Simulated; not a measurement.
Basis sets compared for Al₃ (the lowest doublet isomer of a short search). The state is a doublet with charge 0. Geometry PBE0-D4/def2-TZVP. The program on 2 threads of Intel Xeon 6975P-C on a shared host; times are rough, and most runs start from earlier orbitals.

| atom | x (Å) | y (Å) | z (Å) |
| --- | --- | --- | --- |
| Al1 | -1.332 | -0.176 | -0.545 |
| Al2 | 0.517 | -0.946 | 0.969 |
| Al3 | 0.815 | 1.122 | -0.424 |

At r2SCAN-D4/def2-TZVP, r2SCAN-D4/def2-TZVPD the charge 0 doublet is spin-contaminated (final ⟨S²⟩ up to 0.93, 0.75 for a pure state). The structure comes from a short search, and lower isomers may exist.

Binding counts from free atoms (Al doublet) in the same basis, without a counterpoise term.

```tsv
level	functions	energy (Eh)	HOMO (eV)	LUMO (eV)	binding per atom (eV)	wall time
PBE-D4/def2-SVP	54	-726.5808	-4.32	-3.77	1.41	0.5 s
PBE-D4/def2-TZVP (with forces)	111	-726.8393	-4.23	-3.66	1.42	1.1 s
r2SCAN-D4/def2-TZVP	111	-727.1464	-4.45	-3.54	1.40	8.5 s
PBE0-D4/def2-SVP	54	-726.6371	-5.02	-3.09	1.30	0.8 s
PBE0-D4/def2-TZVP	111	-726.8923	-4.93	-2.98	1.32	3.6 s
```

Q: Estimate the rows for PBE-D4/def2-TZVPD, r2SCAN-D4/def2-TZVPD, PBE0-D4/def2-TZVPD.

A: 
```tsv
level	functions	energy (Eh)	HOMO (eV)	LUMO (eV)	binding per atom (eV)	wall time
PBE-D4/def2-TZVPD	129	-726.8396	-4.24	-3.67	1.42	1.7 s
r2SCAN-D4/def2-TZVPD	129	-727.1467	-4.45	-3.53	1.40	29 s
PBE0-D4/def2-TZVPD	129	-726.8926	-4.93	-2.98	1.32	3.5 s
```
